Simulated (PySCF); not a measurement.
Isomers of C5H11Cl, one GFN2-xTB conformer each. Single-point energies are computed at PBE0/pcSseg-1 (PySCF, gas phase, no added dispersion term), electronic only.

**Question.** Rank them by PBE0/pcSseg-1 energy, lowest first (kcal/mol).
A. 1-chloro-2,2-dimethylpropane (`C(CCl)(C)(C)C`)
B. `[CH3:1][CH:2]([CH3:3])[C@H:4]([CH3:5])[Cl:6]` with C1–C2–C4–C5 -178°
C. `[CH3:1][CH2:2][C:3]([CH3:4])([CH3:5])[Cl:6]` with C1–C2–C3–C4 56° (2-chloro-2-methylbutane)
D. `[CH3:1][CH2:2][C@H:3]([CH3:4])[CH2:5][Cl:6]` with C1–C2–C3–C4 -166°, C2–C3–C5–Cl6 -172° (1-chloro-2-methylbutane)

**Answer.** C (0.0), A (2.3), B (2.4), D (4.6).

Neighbours under 2.5 kcal/mol apart (CCC(C)(C)Cl and CC(C)(C)CCl; CC(C)(C)CCl and CC(C)[C@H](C)Cl; CC(C)[C@H](C)Cl and CC[C@H](C)CCl) can change places with a better method, another conformer or zero-point energy. GFN2-xTB itself gives, in the same order: 0.0, 2.2, 2.4, 5.1. Both levels put the same isomer lowest; measured from each level's own lowest isomer, the values differ by up to 0.5 kcal/mol (CC[C@H](C)CCl: 5.1 against 4.6).

**Question.** Which frontier levels, dipoles and rotational constants go with these structures?

**Answer.** 
```
         SMILES  HOMO (eV, PBE0/pcSseg-1)  LUMO (eV)  dipole (D)     A, B, C (MHz)
    CCC(C)(C)Cl                     -8.20       1.00        2.20  3066, 2435, 1962
    CC(C)(C)CCl                     -8.28       0.93        2.07  4441, 1740, 1739
CC(C)[C@H](C)Cl                     -8.21       0.97        2.20  3780, 2146, 1465
  CC[C@H](C)CCl                     -8.24       0.86        2.25  4559, 1514, 1221
```

**Question.** As an exercise, what shares would exp(−E/RT) give at 1000 K from these electronic energies alone (no entropy, no degeneracies)?

**Answer.** RT = 1.987 kcal/mol: CCC(C)(C)Cl 58.6 %, CC(C)(C)CCl 18.2 %, CC(C)[C@H](C)Cl 17.4 %, CC[C@H](C)CCl 5.8 %.

Time and hardware: 4 timed runs behind this (PBE0/pcSseg-1 NMR shielding; inputs of 17 atoms) took 18 to 31 s of wall time each, on one thread of Arm Neoverse V1 or Intel Xeon Platinum 8488C (where recorded). Some hosts were shared, so the times are rough.
